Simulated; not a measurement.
The gradient vanishes at this geometry of C2H4O (charge +1), reached from a start meant as [acetaldehyde]+.

```xyz
7

C     -0.6991     0.0030    -0.1851
C      1.6827    -0.9124     0.0573
O      0.7918     0.0580     0.2360
H     -0.8166     0.8205    -0.8912
H     -1.2522     0.1194     0.7429
H     -0.7932    -0.9825    -0.6330
H      1.0867     0.8939     0.6733
```
Charge +1, spin multiplicity 2.

Minimum or saddle, according to PBE0-D3(BJ)/def2-TZVP, unrestricted?

Minimum. Vibrational wavenumbers (cm⁻¹): 131, 388, 517, 660, 1026, 1124, 1152, 1341, 1438, 1450, 1455, 3097 (the lowest ones). The finite-difference Hessian keeps the D3 coordination weights fixed. Another start of this set ends 80.7 kcal/mol lower at this level (the intended structure, bonds 1 C–C, 4 C–H, 1 C–O; Cs). At this point <S²> = 0.76.
